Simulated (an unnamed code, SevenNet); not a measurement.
# Bulk modulus of fluorite CdF2 at several levels of theory

No measured value is used here.

| level (code) | value (GPa) | cell (Å³/atom) |
|---|---|---|
| SevenNet-0 (SevenNet) | 88.3 | 13.74 |
| SevenNet-l3i5 (SevenNet) | 91.7 | 13.78 |
| LDA (unnamed code) | … | 12.39 |
| PBE (unnamed code) | 93.5 | 13.72 |
| PBEsol (unnamed code) | … | 13.00 |
| r²SCAN (unnamed code) | 113 | 13.04 |
| HSE06 (unnamed code) | 104 | 13.25 |
| PBE0 (unnamed code) | 105 | 13.22 |

Problem. Fill in the missing entries.

Solution. 
- LDA (unnamed code), value (GPa): 127
- PBEsol (unnamed code), value (GPa): 108

Each level is taken at its own relaxed cell. Cutoffs and k meshes differ between the levels. The unnamed code's density-functional and Hartree–Fock values are scalar-relativistic unless marked +SOC, with PAW data made under PBE.

Machine-learned potentials (SevenNet-0, SevenNet-l3i5) are trained on DFT data, which may include these solids.
